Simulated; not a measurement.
`BOB`. Charge 0, multiplicity 1.

| atom | x (Å) | y (Å) | z (Å) |
| --- | --- | --- | --- |
| B1 | -1.0746 | 0.0503 | 0.5547 |
| O2 | 0.1191 | 0.6357 | 0.2433 |
| B3 | 1.0940 | 0.0535 | -0.5150 |
| H4 | -1.3184 | -1.0520 | 0.1498 |
| H5 | -1.8357 | 0.6778 | 1.2302 |
| H6 | 2.0909 | 0.6842 | -0.7086 |
| H7 | 0.9246 | -1.0495 | -0.9544 |

Task: What are the harmonic wavenumbers in cm⁻¹ at PBE0-D4/def2-TZVP (finite differences of forces, unscaled)? (Estimate.)

Result: the program gave: 184, 252, 344, 972, 997, 1063, 1071, 1097, 1228, 1320, 1382, 2555, 2580, 2666, 2673.

Task: Is this a minimum?

Result: Yes, all 15 modes are real.

Task: Give the ideal-gas thermochemistry at 298.15 K and 1 bar (rigid rotor, harmonic oscillator; point group C2v, symmetry number 2).

Result: Zero-point energy 121.9 kJ/mol; H(298) − E = 136.1 kJ/mol; entropy 262.9 J/(mol·K), of which translation 155.4, rotation 83.8, vibration 23.8; G(298) − E = 57.7 kJ/mol.

Task: And at 400, 500, 600, 800 and 1000 K?

Result: 
| T (K) | H − E (kJ/mol) | S (J/mol/K) | G − E (kJ/mol) |
| --- | --- | --- | --- |
| 400 | 143.3 | 283.5 | 29.9 |
| 500 | 151.5 | 301.7 | 0.6 |
| 600 | 160.7 | 318.5 | -30.4 |
| 800 | 181.6 | 348.5 | -97.2 |
| 1000 | 205.1 | 374.7 | -169.6 |

Task: Rotational constants (cm⁻¹)?

Result: 2.034, 0.3795, 0.3198.

Wall times of runs on this molecule (7 atoms): PBE0-D4/def2-TZVP relaxation, 12 s; PBE0-D4/def2-TZVP vibrational analysis, 24 s. They ran on 4 threads of Intel Xeon Platinum 8259CL. The hosts were shared, so the times are rough. The program was a development build.
